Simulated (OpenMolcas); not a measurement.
**SiNH3 (SMILES [N][SiH3]): a chain of runs**

Wanted: the energy (UHF/STO-3G), then a single-point energy (CASSCF(4,4)/STO-3G), then a single-point energy (CASPT2(4,4)/STO-3G), then a single-point energy (SC-NEVPT2(4,4)/STO-3G), then the energy (MRCI(4,4)/STO-3G) of SiNH3. 

The calculation is run with OpenMolcas 26.06.

3 further runs of the same task are left out: 3 set aside as unsound or not needed.

### Step 1. Starting point

The species is SiNH3 (5 atoms), meant as a triplet with charge 0. SMILES: `[N][SiH3]`. The N1–Si2 distance was set to 3.310 Å, away from the relaxed value. At this shape a bond of the SMILES string is far longer than usual.

Bond lengths: Si2–H3 1.476 Å, Si2–H4 1.476 Å, Si2–H5 1.476 Å. Angles: H3–Si2–H4 107.7°, H3–Si2–H5 107.7°, H4–Si2–H5 107.7°.

### Step 2. A single-point energy at UHF/STO-3G (run 1)

Contents of step1.input:

```
>>> EXPORT MOLCAS_PRINT=2

&GATEWAY
 BASLIB=$CurrDir
 COORD
 5
 angstrom
 N       -3.083458       0.670991       0.962827
 Si       0.010240      -0.002340      -0.003820
 H        0.064950      -0.313200      -1.445390
 H        0.555100      -1.162980       0.727210
 H        0.906340       1.144190       0.242490
 BASIS=STO-3G
 GROUP=NoSym

&SEWARD

&SCF
 UHF
 SPIN=3
 SCRAMBLE=0.25
 PRORBITALS=1 1
```

The basis set STO-3G is read from a file made from the Basis Set Exchange's data (not shown).

Started as:

```
$ export MOLCAS_MEM=1860
$ pymolcas step1.input > step1.log
```

Log, cut to the lines that bear on the results:

```text
--- Start Module: gateway ---
[...]
--- Stop Module: gateway /rc=_RC_ALL_IS_WELL_ ---
--- Start Module: seward ---
[...]
      Basis functions           17
--- Stop Module: seward /rc=_RC_ALL_IS_WELL_ ---
--- Start Module: scf ---
[...]
       Convergence after  16 Iterations
[...]
::    Total SCF energy                               -340.9941887023
[...]
      Total spin, S                                     1.2993597836
[...]
      Total electronic charge=   24.000000
      Total            charge=   -0.000000
[...]
      Dipole Moment (debye):
      Origin of the operator (angstrom)=   -0.9189    0.1999    0.2866
                   X= -8.3730E-01               Y=  1.8167E-01               Z=  2.5964E-01           Total=  8.9526E-01
      Quadrupole Moment (debye*angstrom):
[...]
--- Stop Module: scf /rc=_RC_ALL_IS_WELL_ ---
[...]
```

It took 1.8 s on 1 thread of Arm Neoverse V1, shared host; peak memory 0.37 GiB.

### Step 3. The energy at CASSCF(4,4)/STO-3G (run 2)

Contents of step2.inp:

```
&GATEWAY
  BasLib
  $CurrDir
  Coord
  5
  angstrom
  N       -3.083458       0.670991       0.962827
  Si       0.010240      -0.002340      -0.003820
  H        0.064950      -0.313200      -1.445390
  H        0.555100      -1.162980       0.727210
  H        0.906340       1.144190       0.242490
  Basis
  STO-3G
  Group
  NoSym

&SEWARD

&RASSCF
  FileOrb
  $CurrDir/step1.UnaOrb
  Spin
  3
  Nactel
  4 0 0
  Inactive
  10
  Ras2
  4
  OrbListing
  Nothing
  OrbAppear
  Compact
```

The basis set STO-3G is read from a file made from the Basis Set Exchange's data (not shown).

Started as:

```
$ export MOLCAS_MEM=1860
$ pymolcas step2.inp > step2.log
```

Log, cut to the lines that bear on the results:

```text
--- Start Module: gateway ---
[...]
--- Stop Module: gateway /rc=_RC_ALL_IS_WELL_ ---
--- Start Module: seward ---
[...]
      Basis functions           17
--- Stop Module: seward /rc=_RC_ALL_IS_WELL_ ---
--- Start Module: rasscf ---
[...]
      Number of active orbitals                  4
[...]
      Spin quantum number                      1.0
[...]
      Active orbitals                            4
[...]
      Number of CSFs                            15
[...]
      Number of root(s) required                 1
[...]
      Convergence after  6 iterations
[...]
      printout of CI-coefficients larger than  0.05 for root  1
      energy=    -340.994938
      conf/sym  1111     Coeff  Weight
             1  2uu0   0.65249 0.42575
             6  uduu   0.39259 0.15412
             9  uudu  -0.22666 0.05137
            10  uuud  -0.32054 0.10275
            15  0uu2  -0.51576 0.26600
      Natural orbitals and occupation numbers for root  1
      sym 1:   1.159745   1.000000   1.000000   0.840255
      ************************************************************************************************************************
      *                                                    Final results                                                     *
[...]
::    RASSCF root number  1 Total energy:   -340.99493826
[...]
      Total electronic charge=   24.000000
      Total            charge=   -0.000000
[...]
      Dipole Moment (debye):
      Origin of the operator (angstrom)=   -0.9189    0.1999    0.2866
                   X= -8.0890E-01               Y=  1.7548E-01               Z=  2.5076E-01           Total=  8.6487E-01
      Quadrupole Moment (debye*angstrom):
[...]
--- Stop Module: rasscf /rc=_RC_ALL_IS_WELL_ ---
[...]
```

Run time: 1.7 s. Hardware: 1 thread of Arm Neoverse V1, shared host; peak memory 0.37 GiB.

### Step 4. A single-point energy at CASPT2(4,4)/STO-3G (run 3)

Contents of step3.inp:

```
* H3NSi CASPT2

&GATEWAY
  BASLIB
  $CurrDir
  COORD
  5
  angstrom
  N       -3.083458       0.670991       0.962827
  Si       0.010240      -0.002340      -0.003820
  H        0.064950      -0.313200      -1.445390
  H        0.555100      -1.162980       0.727210
  H        0.906340       1.144190       0.242490
  BASIS
  STO-3G
  GROUP
  NoSym

&SEWARD

&RASSCF
  FILEORB
  $CurrDir/step2.RasOrb
  SPIN
  3
  NACTEL
  4 0 0
  INACTIVE
  10
  RAS2
  4
  ORBLISTING
  Nothing
  ORBAPPEAR
  Compact

&CASPT2
  IMAGINARY
  0.1
  FROZEN
  6
```

The basis set STO-3G is read from a file made from the Basis Set Exchange's data (not shown).

Started as:

```
$ export MOLCAS_MEM=1860
$ pymolcas step3.inp > step3.log
```

Log, cut to the lines that bear on the results:

```text
--- Start Module: gateway ---
[...]
--- Stop Module: gateway /rc=_RC_ALL_IS_WELL_ ---
[...]
      Basis functions           17
[...]
--- Start Module: rasscf ---
[...]
      Number of active orbitals                  4
[...]
      Spin quantum number                      1.0
[...]
      Active orbitals                            4
[...]
      Number of CSFs                            15
[...]
      Number of root(s) required                 1
[...]
      Convergence after  4 iterations
[...]
      printout of CI-coefficients larger than  0.05 for root  1
      energy=    -340.994938
      conf/sym  1111     Coeff  Weight
             1  2uu0   0.65250 0.42575
             6  uduu   0.39259 0.15412
             9  uudu  -0.22666 0.05137
            10  uuud  -0.32054 0.10275
            15  0uu2  -0.51576 0.26600
      Natural orbitals and occupation numbers for root  1
      sym 1:   1.159746   1.000000   1.000000   0.840254
      ************************************************************************************************************************
      *                                                    Final results                                                     *
[...]
::    RASSCF root number  1 Total energy:   -340.99493826
[...]
      Total electronic charge=   24.000000
      Total            charge=   -0.000000
[...]
      Dipole Moment (debye):
      Origin of the operator (angstrom)=   -0.9189    0.1999    0.2866
                   X= -8.0889E-01               Y=  1.7548E-01               Z=  2.5076E-01           Total=  8.6486E-01
      Quadrupole Moment (debye*angstrom):
[...]
--- Stop Module: rasscf /rc=_RC_ALL_IS_WELL_ ---
--- Start Module: caspt2 ---
[...]
 ###    WARNING: User changed nr of frozen orbitals.                         ###
 ###############################################################################
[...]
      E2 (Variational):          -0.0350884765
      Total energy:            -341.0300267358
[...]
      Reference weight:           0.98248
[...]
::    CASPT2 Root  1     Total energy:   -341.03002674
[...]
--- Stop Module: caspt2 /rc=_RC_ALL_IS_WELL_ ---
[...]
```

Run time: 1.8 s. Hardware: 1 thread of Arm Neoverse V1, shared host; peak memory 0.37 GiB.

### Step 5. The energy at SC-NEVPT2(4,4)/STO-3G (run 4)

Contents of step4.inp:

```
>>> EXPORT MOLCAS_PRINT=2
&GATEWAY
BasLib = $CurrDir
Coord
5
angstrom
N       -3.083458       0.670991       0.962827
Si       0.010240      -0.002340      -0.003820
H        0.064950      -0.313200      -1.445390
H        0.555100      -1.162980       0.727210
H        0.906340       1.144190       0.242490
Basis = STO-3G
Group = NoSym
&SEWARD
&RASSCF
FileOrb = $CurrDir/step2.RasOrb
Spin = 3
Nactel = 4 0 0
Inactive = 10
Ras2 = 4
OrbListing = Nothing
OrbAppear = Compact
&CASPT2
SC-NEVPT2
Frozen = 6
```

The basis set STO-3G is read from a file made from the Basis Set Exchange's data (not shown).

Started as:

```
$ export MOLCAS_MEM=1860
$ pymolcas step4.inp > step4.log
```

Log, cut to the lines that bear on the results:

```text
--- Start Module: gateway ---
[...]
--- Stop Module: gateway /rc=_RC_ALL_IS_WELL_ ---
[...]
      Basis functions           17
[...]
--- Start Module: rasscf ---
[...]
      Number of active orbitals                  4
[...]
      Spin quantum number                      1.0
[...]
      Active orbitals                            4
[...]
      Number of CSFs                            15
[...]
      Number of root(s) required                 1
[...]
      Convergence after  4 iterations
[...]
      printout of CI-coefficients larger than  0.05 for root  1
      energy=    -340.994938
      conf/sym  1111     Coeff  Weight
             1  2uu0   0.65250 0.42575
             6  uduu   0.39259 0.15412
             9  uudu  -0.22666 0.05137
            10  uuud  -0.32054 0.10275
            15  0uu2  -0.51576 0.26600
      Natural orbitals and occupation numbers for root  1
      sym 1:   1.159746   1.000000   1.000000   0.840254
      ************************************************************************************************************************
      *                                                    Final results                                                     *
[...]
::    RASSCF root number  1 Total energy:   -340.99493826
[...]
      Total electronic charge=   24.000000
      Total            charge=   -0.000000
[...]
      Dipole Moment (debye):
      Origin of the operator (angstrom)=   -0.9189    0.1999    0.2866
                   X= -8.0889E-01               Y=  1.7548E-01               Z=  2.5076E-01           Total=  8.6486E-01
      Quadrupole Moment (debye*angstrom):
[...]
--- Stop Module: rasscf /rc=_RC_ALL_IS_WELL_ ---
--- Start Module: caspt2 ---
[...]
 ###    WARNING: User changed nr of frozen orbitals.                         ###
 ###############################################################################
[...]
      E2 (Variational):          -0.0345786000
[...]
      E2 (Variational):          -0.0345689056
      Total energy:            -341.0295071649
[...]
      Reference weight:           0.98295
[...]
::    SC-NEVPT2 Root  1     Total energy:   -341.02950716
[...]
--- Stop Module: caspt2 /rc=_RC_ALL_IS_WELL_ ---
[...]
```

Wall time 1.8 s (1 thread of Arm Neoverse V1, shared host); peak memory 0.37 GiB.

### Step 6. The energy at MRCI(4,4)/STO-3G (run 5)

Contents of step5.inp:

```
* H3NSi MRCI
&GATEWAY
BasLib
$CurrDir
Coord
5
angstrom
N       -3.083458       0.670991       0.962827
Si       0.010240      -0.002340      -0.003820
H        0.064950      -0.313200      -1.445390
H        0.555100      -1.162980       0.727210
H        0.906340       1.144190       0.242490
Basis
STO-3G
Group
NoSym
&SEWARD
&RASSCF
FileOrb
$CurrDir/step2.RasOrb
Spin
3
Nactel
4 0 0
Inactive
10
Ras2
4
OrbListing
Nothing
OrbAppear
Compact
&MOTRA
LumOrb
Frozen
6
&GUGA
Electrons
12
Spin
3
Inactive
4
Active
4
CIAll
1
&MRCI
SDCI
```

The basis set STO-3G is read from a file made from the Basis Set Exchange's data (not shown).

Started as:

```
$ export MOLCAS_MEM=1860
$ pymolcas step5.inp > step5.log
```

Log, cut to the lines that bear on the results:

```text
--- Start Module: gateway ---
[...]
--- Stop Module: gateway /rc=_RC_ALL_IS_WELL_ ---
[...]
      Basis functions           17
[...]
      Number of active orbitals                  4
[...]
      Spin quantum number                      1.0
[...]
      Active orbitals                            4
[...]
      Number of CSFs                            15
[...]
      Number of root(s) required                 1
[...]
      Convergence after  4 iterations
[...]
      printout of CI-coefficients larger than  0.05 for root  1
      energy=    -340.994938
      conf/sym  1111     Coeff  Weight
             1  2uu0   0.65250 0.42575
             6  uduu   0.39259 0.15412
             9  uudu  -0.22666 0.05137
            10  uuud  -0.32054 0.10275
            15  0uu2  -0.51576 0.26600
      Natural orbitals and occupation numbers for root  1
      sym 1:   1.159746   1.000000   1.000000   0.840254
      ************************************************************************************************************************
      *                                                    Final results                                                     *
[...]
::    RASSCF root number  1 Total energy:   -340.99493826
[...]
      Dipole Moment (debye):
      Origin of the operator (angstrom)=   -0.9189    0.1999    0.2866
                   X= -8.0889E-01               Y=  1.7548E-01               Z=  2.5076E-01           Total=  8.6486E-01
      Quadrupole Moment (debye*angstrom):
[...]
      *** WARNING: Default frozen orbitals is overwritten by user input.
      *** Default values:   3
[...]
--- Start Module: guga ---
[...]
--- Stop Module: guga /rc=_RC_ALL_IS_WELL_ ---
--- Start Module: mrci ---
[...]
       (But an ACPF correction will be computed)
       USE THE DEFAULT ACPF G-VALUE GFAC=  0.16666666666666666
[...]
                      CI ENERGY:  -341.04760945
[...]
                ACPF CORRECTION:    -0.00181917
[...]
      Total electronic charge=   24.000000
      Total            charge=    0.000000
[...]
     ACPF CORRECTION:     -0.00181917
[...]
  CI State   1     Total energy:   -341.04760945     QDav:     -0.00219819     QACPF:     -0.00181917
[...]
--- Stop Module: mrci /rc=_RC_ALL_IS_WELL_ ---
[...]
```

Wall time 2.2 s (1 thread of Arm Neoverse V1, shared host); peak memory 0.37 GiB.

### Step 7. What came out

| quantity | value |
| --- | --- |
| run 1, UHF/STO-3G: total energy | -340.99419 Eh |
| run 1, UHF/STO-3G: dipole moment | 0.90 D |
| run 1, UHF/STO-3G: HOMO energy (highest over α and β) | -7.02 eV |
| run 1, UHF/STO-3G: LUMO energy (lowest over α and β) | 6.19 eV |
| run 1, UHF/STO-3G: ⟨S²⟩ | 2.988 |
| run 2, CASSCF(4,4)/STO-3G: total energy | -340.99494 Eh |
| run 2, CASSCF(4,4)/STO-3G: dipole moment (CASSCF density) | 0.86 D |
| run 3, CASPT2(4,4)/STO-3G: total energy | -341.03003 Eh |
| run 3, CASPT2(4,4)/STO-3G: dipole moment (CASSCF density) | 0.86 D |
| run 4, SC-NEVPT2(4,4)/STO-3G: total energy | -341.02951 Eh |
| run 4, SC-NEVPT2(4,4)/STO-3G: dipole moment (CASSCF density) | 0.86 D |
| run 5, MRCI(4,4)/STO-3G: total energy | -341.04761 Eh |
| run 5, MRCI(4,4)/STO-3G: dipole moment (CASSCF density) | 0.86 D |

What this shows: ⟨S²⟩ (run 1, UHF/STO-3G) is 2.99 where a pure triplet has 2.00: the reference is spin-contaminated. Mulliken charges (run 2, CASSCF(4,4)/STO-3G) run from -0.17 on H3 to +0.50 on Si2; they depend strongly on the basis. Mulliken charges (run 3, CASPT2(4,4)/STO-3G) of the CASSCF density run from -0.17 on H3 to +0.50 on Si2; they depend strongly on the basis. Mulliken charges (run 4, SC-NEVPT2(4,4)/STO-3G) of the CASSCF density run from -0.17 on H3 to +0.50 on Si2; they depend strongly on the basis. Mulliken charges (run 5, MRCI(4,4)/STO-3G) of the CASSCF density run from -0.17 on H3 to +0.50 on Si2; they depend strongly on the basis.
